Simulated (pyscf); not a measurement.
A first-order saddle from PySCF, ωB97X-D3(BJ)/def2-SVP:

```
Ge
H 1 1.5448
H 1 1.5512 2 104.36
O 1 1.9970 2 100.34 3 -102.56
H 4 0.9656 1 117.58 2 110.40
H 4 1.0972 5 111.42 1 -104.19
F 6 1.2977 4 154.66 5 125.80
H 7 1.2699 6 83.92 4 -1.39
```
Charge 0, spin multiplicity 1.

Surface: singlet, charge 0. Lowest wavenumbers (cm⁻¹): 1326i, 203, 340, 425, 481.

### Question
What reaction is this the transition state of?

### Answer
HO–GeH₃ (SMILES [OH][GeH3]) + HF (SMILES F) ⇌ H₂O (SMILES O) + GeH₂ (SMILES [GeH2]) [singlet] + HF (SMILES F), a multi-bond step read from left to right: Ge–O, Ge–H, F–H broken and H–O, F–H formed. At CCSD(T)/def2-TZVPP + ΔMP2(QZVPP) it lies +32.2 kcal/mol from the left side and -12.7 kcal/mol from the right (each side as separated species at their lowest minima found). On the reactant side the descent ends in a bound adduct, 9.9 kcal/mol under the separated species and 39.3 kcal/mol under the saddle at ωB97X-D3(BJ)/def2-TZVP. On the product side the descent ends in an adduct with a Ge–O contact, 28.7 kcal/mol under the separated species and 9.8 kcal/mol under the saddle at ωB97X-D3(BJ)/def2-TZVP. At CCSD(T) the saddle lies under the separated products, which points to a path from their complex (located at ωB97X-D3(BJ) alone), and parting the products costs more than the saddle. What is counted as broken (Ge–O) persists as a longer contact in the product adduct; parting that adduct is a step of its own. At ωB97X-D3(BJ)/def2-TZVP the barrier from the zero used here is 29.3 kcal/mol. The same reactants have a lower exit, to F–GeH₃ + H₂O (barrier +10.7 kcal/mol at ωB97M-D3(BJ)/def2-TZVP, against +27.9 kcal/mol here). One saddle was located; it need not be the lowest between these sides. The CCSD(T) − MP2 part came from the unnamed code, without density fitting, on the same reference. The frozen core leaves the outer d or s,p core shells of the metals and heavy elements correlated in the MP2 and CC values, and def2-TZVPP describes them poorly, which can shift differences by a few kcal/mol. Elements up to Kr have no core potential and no relativistic terms here.
